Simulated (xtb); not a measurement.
xtb input:

```bash
xtb mol.xyz --gfn 1 --sp --chrg 0 --uhf 1
```
mol.xyz:
```
8

C      1.22920517     0.00086102    -0.15673398
C     -0.04880007     0.40448650     0.17084702
H      1.41323049    -0.97923889    -0.57911476
H      2.08206806     0.64641406    -0.00300865
H     -0.16881649     1.39926000     0.59101947
C     -1.18599328    -0.35902906     0.00545096
H     -2.16174989     0.01404037     0.28197140
H     -1.13120307    -1.35838636    -0.40825144
```

### Question
Predict the final energy.

### Answer
-8.94259 Eh (GFN1-xTB).
